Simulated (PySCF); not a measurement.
# Exact simulation of a proton spin system

Molecule: SMILES CCC(=O)OC, C$_{4}$H$_{8}$O$_{2}$.

Geometry (Å), atoms numbered from 1 in this order:
```xyz
14

C    -2.2211    0.2139   -0.6739
C    -1.0873   -0.4993    0.0335
C     0.2564    0.1295   -0.2244
O     0.4669    1.0558   -0.9627
O     1.2204   -0.4821    0.4773
C     2.5306    0.0238    0.2996
H    -2.0498    0.2424   -1.7594
H    -2.3075    1.2559   -0.3335
H    -3.1792   -0.2916   -0.4866
H    -1.0134   -1.5557   -0.2768
H    -1.2334   -0.5347    1.1257
H     3.1696   -0.5129    1.0107
H     2.5653    1.1057    0.4943
H     2.8826   -0.1508   -0.7287
```

PySCF 2.14 calculation with CAM-B3LYP/pcSseg-2 with gauge-including orbitals, PBE0-D3(BJ)/def2-SVP geometry and J: B3LYP/pcJ-1 (without the spin–dipole term); one computed conformer, averaged over atoms made equivalent by symmetry, fast rotation or ring inversion, isolated molecule, relativity neglected.

Shifts are taken against calculated references (same method and geometry level): ¹H (σref 31.34) vs TMS.

Shifts (ppm): H7/H8/H9 1.09, H10/H11 2.29.
Couplings (Hz): H7–H8, H7–H9, H8–H9: -14.2; H7–H10, H7–H11, H8–H10, H8–H11, H9–H10, H9–H11: 8.5; H10–H11: -21.3.

The 5-spin Hamiltonian (Zeeman plus full scalar coupling among like nuclei) was diagonalised exactly; lines are Lorentzian, 0.5 Hz wide, and the maxima above 3 % are listed with the tallest set to 100.

**Question.** Give the ¹H peak list of this spin system at 200 MHz.

**Answer.** 
```
   Hz    ppm  height
471.2  2.356      13
470.8  2.354      13
462.4  2.312      46
453.9  2.269      49
445.7  2.228      16
445.3  2.227      16
226.4  1.132      52
217.9  1.090     100
209.4  1.047      44
```

**Question.** And at 600 MHz?

**Answer.** 
```json
{"Hz": "1386.8", "ppm": "2.311", "height": "15"}
{"Hz": "1378.3", "ppm": "2.297", "height": "47"}
{"Hz": "1369.8", "ppm": "2.283", "height": "49"}
{"Hz": "1361.4", "ppm": "2.269", "height": "17"}
{"Hz": "662.5", "ppm": "1.104", "height": "50"}
{"Hz": "654.0", "ppm": "1.090", "height": "100"}
{"Hz": "645.5", "ppm": "1.076", "height": "47"}
```

**Question.** Among coupled protons with different shifts, which pair is furthest from first order, and how does the field change that?

**Answer.** H7 and H10: Δν/J is about 28.2 at 200 MHz (close to first order) and 84.7 at 600 MHz (close to first order). J in Hz doesn't depend on the field, while Δν in Hz grows in proportion to it.

Unscaled 3J(H,H) at this level run about 10 % above measured values.

Wall time of the runs with 14 atoms in the input: B3LYP/pcJ-1 indirect spin-spin coupling, 22 s; CAM-B3LYP/pcSseg-2 NMR shielding, 48 s. They ran on one thread (processor not recorded). Each time covers all that its run computed.
